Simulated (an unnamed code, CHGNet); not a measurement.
For chalcopyrite ZnSnP2, the machine-learned potential CHGNet-r²SCAN (trained on r²SCAN data) gives:

| Item | Result |
|---|---|
| lattice constant a | 5.638 Å |
| c axis length | 11.383 Å |

### Question
What does r²SCAN+rVV10 in the unnamed code (plane waves, PAW) give for the same quantities?

### Answer

- lattice constant a: 5.630 Å (falls by 0.1 %)
- lattice parameter c: 11.288 Å (shrinks by 0.8 %)

Changes are worked out from the printed values.

Unless a cell is named, each level is at its own relaxed cell (CHGNet-r²SCAN 22.62, r²SCAN+rVV10 22.36 Å³/atom).

Caveats: the relaxation could not lower the start's symmetry, so the cell can be a saddle point above a distorted one (CHGNet-r²SCAN, r²SCAN+rVV10). The unnamed code's density-functional and Hartree–Fock values are scalar-relativistic unless marked +SOC, with PAW data made under PBE.

The unnamed code is a first-principles code.
